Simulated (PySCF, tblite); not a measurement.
Task: What does the GFN2-xTB structure of `CN(C)C#P` look like in three dimensions?

Result: 
```
atom  x, y, z in Å
C1    -1.1495    0.5036    0.3961
N2     0.0829    0.1288   -0.2522
C3     0.6909   -1.1053    0.1802
C4     0.7449    0.9840   -0.9914
P5     1.5118    1.9803   -1.9188
H6    -1.0023    0.6400    1.4737
H7    -1.8994   -0.2779    0.2454
H8    -1.5153    1.4352   -0.0306
H9     0.9503   -1.0657    1.2445
H10    1.5956   -1.2858   -0.3965
H11   -0.0045   -1.9345    0.0238
```

Orientation and origin are arbitrary. Atoms count from 1 in this order. N2 (nitrogen bonded to 3 C) is almost planar (angles 121.1°, 121.0° and 116.6°, sum 358.7°, 0.09 Å off the plane of its three neighbours). The C–N distances run from 1.310 Å (N2–C4, drawn single) to 1.442 Å (C1–N2, drawn single), a spread of 0.132 Å.

Bonds between heavy atoms (Å): C1–N2 1.442, N2–C3 1.442, N2–C4 1.310, C4≡P5 1.562.

Structure optimised with GFN2-xTB, isolated species.

Point group: Cs (every atom within 0.08 Å of its image). Its GFN2-xTB frequencies are all real (lowest 53 cm⁻¹).

All values are computed, not measured.

Timing: one of the runs behind this, the PBE0/pcSseg-1 NMR shielding run (11 atoms in its input), took 30 s on one thread (processor not recorded).
